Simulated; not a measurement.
# BH2O2: search for lower mean-field states

The task is a search for lower mean-field states, for BH2O2.

Computed with the Python package of the program. Level of theory: B3LYP/def2-SVP.

## Step 1: The structure

Bond lengths: O1–B2 1.440 Å, B2–O3 1.430 Å, O1–H4 1.027 Å, O3–H5 1.011 Å. Angles: O1–B2–O3 117.1°, B2–O1–H4 101.5°, B2–O3–H5 106.3°.

The script holds or builds the structure itself.

## Step 2: The script

File bh2o2_states.py:

```python
"""Restricted and unrestricted solutions of BH2O2, stretched and not."""

import warnings

import dft
import numpy as np


def main() -> None:
    warnings.simplefilter("ignore", dft.DeckWarning)

    geometry_ang = [
        ("O", (-1.2236, -0.3527, -0.2499)),
        ("B", (-0.2889, 0.4031, 0.5425)),
        ("O", (0.9801, -0.2014, 0.805)),
        ("H", (-1.0123, -0.0138, -1.1959)),
        ("H", (1.5945, 0.0912, 0.0568)),
    ]
    system = dft.Crystal.molecule()
    for symbol, xyz in geometry_ang:
        system = system.atom(symbol, xyz)
    symbols = [site.symbol for site in system.cartesian_sites]

    start = np.array([site.position_ang for site in system.cartesian_sites])
    for factor in [1.0, 1.3]:
        xyz = (start - start.mean(axis=0)) * factor
        scaled = dft.Crystal.molecule()
        for symbol, place in zip(symbols, xyz):
            scaled = scaled.atom(symbol, place.tolist())
        setup = (
            scaled.calculation()
            .basis(gaussian="def2-SVP")
            .functional("b3lyp")
            .spin("collinear", total=1)
        )
        for search in ("off", "standard"):
            try:
                rep = setup.scf(lower_state_search=search).run(threads=1).report
            except dft.DftError as error:
                print(f"x{factor} search {search}: {type(error).__name__}")
                continue
            state = rep["mean_field"]["state"]
            print(f"all distances x{factor}, search {search:8s} E = {rep['free_energy_ev']:.5f} eV  <S^2> = {abs(state['spin_squared']):.3f}  other states met: {len(rep['mean_field']['others'])}")


if __name__ == "__main__":
    main()
```

## Step 3: The input behind the calls

The package turns the script's settings into the engine's input (first run):

```yaml
crystal:
  periodic: [false, false, false]
  atoms:
    - { symbol: O, position_ang: [-1.23356, -0.33798, -0.2416] }
    - { symbol: B, position_ang: [-0.29886, 0.41782, 0.5508] }
    - { symbol: O, position_ang: [0.97014, -0.18667999999999998, 0.8133] }
    - { symbol: H, position_ang: [-1.02226, 0.0009200000000000007, -1.1876] }
    - { symbol: H, position_ang: [1.58454, 0.10592, 0.06510000000000002] }
basis:
  gaussian:
    orbitals: def2-SVP
hamiltonian:
  xc: b3lyp
magnetization:
  spin_polarized: true
  initial_magnetization: 1.0
scf:
  lower_state_search: "off"
```

## Step 4: The run

Started as:

```
> python bh2o2_states.py
```

The program printed:

```text
all distances x1.0, search off      E = -4798.73117 eV  <S^2> = 0.752  other states met: 0
all distances x1.0, search standard E = -4798.73117 eV  <S^2> = 0.752  other states met: 0
all distances x1.3, search off      E = -4791.81339 eV  <S^2> = 0.766  other states met: 0
all distances x1.3, search standard E = -4791.81339 eV  <S^2> = 0.766  other states met: 0
```

Run time: 5.6 s. Hardware: 1 thread of Arm Neoverse V1, shared host; peak memory 0.18 GiB.

## Step 5: Inputs of later runs

The engine's inputs for the other runs:

Run 2, against run 1:

```diff
@@ -18 +18 @@
-  lower_state_search: "off"
+  lower_state_search: standard
```

Run 3, against run 1:

```diff
@@ -4,5 +4,5 @@
-    - { symbol: O, position_ang: [-1.23356, -0.33798, -0.2416] }
-    - { symbol: B, position_ang: [-0.29886, 0.41782, 0.5508] }
-    - { symbol: O, position_ang: [0.97014, -0.18667999999999998, 0.8133] }
-    - { symbol: H, position_ang: [-1.02226, 0.0009200000000000007, -1.1876] }
-    - { symbol: H, position_ang: [1.58454, 0.10592, 0.06510000000000002] }
+    - { symbol: O, position_ang: [-1.603628, -0.43937400000000004, -0.31408] }
+    - { symbol: B, position_ang: [-0.38851800000000003, 0.543166, 0.71604] }
+    - { symbol: O, position_ang: [1.261182, -0.24268399999999998, 1.05729] }
+    - { symbol: H, position_ang: [-1.328938, 0.0011960000000000009, -1.5438800000000001] }
+    - { symbol: H, position_ang: [2.059902, 0.137696, 0.08463000000000002] }
```

Run 4, against run 1:

```diff
@@ -4,5 +4,5 @@
-    - { symbol: O, position_ang: [-1.23356, -0.33798, -0.2416] }
-    - { symbol: B, position_ang: [-0.29886, 0.41782, 0.5508] }
-    - { symbol: O, position_ang: [0.97014, -0.18667999999999998, 0.8133] }
-    - { symbol: H, position_ang: [-1.02226, 0.0009200000000000007, -1.1876] }
-    - { symbol: H, position_ang: [1.58454, 0.10592, 0.06510000000000002] }
+    - { symbol: O, position_ang: [-1.603628, -0.43937400000000004, -0.31408] }
+    - { symbol: B, position_ang: [-0.38851800000000003, 0.543166, 0.71604] }
+    - { symbol: O, position_ang: [1.261182, -0.24268399999999998, 1.05729] }
+    - { symbol: H, position_ang: [-1.328938, 0.0011960000000000009, -1.5438800000000001] }
+    - { symbol: H, position_ang: [2.059902, 0.137696, 0.08463000000000002] }
@@ -18 +18 @@
-  lower_state_search: "off"
+  lower_state_search: standard
```

Lines on the test bed's own set-up are left out of the output.

## Step 6: The runs side by side

From the records of these 4 runs:

```
run    search  energy from run 1 (eV)  <S²>  SCF cycles  CPU time (s)
  1       off                  0.0000  0.75          20          0.95
  2  standard                  0.0000  0.75          17           1.4
  3       off                  6.9178  0.77          29           1.1
  4  standard                  6.9178  0.77          23           1.6
```

## Step 7: Summary of results

```
                       quantity  value
lower state found by the search   none
                  runs compared      4
```

The search finds no state below that of the single start. All 4 runs converged, in 17 to 29 cycles. What to keep in mind:
- The count of other states can hold repeated and symmetry-equivalent ends of the search; scaling all distances is a test, and for more than two atoms no physical path.
- The geometry comes from a force field and isn't relaxed at this level.
- The species is open-shell (spin multiplicity 2).
- b3lyp holds the VWN-RPA fit, as in Gaussian; the form of ORCA and Turbomole is b3lyp5.
